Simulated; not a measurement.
CS, SMILES `[C-]#[S+]` (charge 0, multiplicity 3), an excited state: the ground state of CS is a singlet.

Cartesian coordinates (Å):
SMILES: [S+]#[C-]
```xyz
2

C      0.7839     0.0000     0.0000
S     -0.7839     0.0000     0.0000
```
Charge 0, spin multiplicity 3.

Q: Give the CASSCF energy and the corrected energy for the program with SC-NEVPT2@CASSCF(2e,2o)/cc-pVTZ // B3LYP-D3(BJ)/def2-TZVP.

A: 
```json
{
  "CASSCF energy": "-435.2513 Ha",
  "corrected_energy": "-435.5228 Ha"
}
```
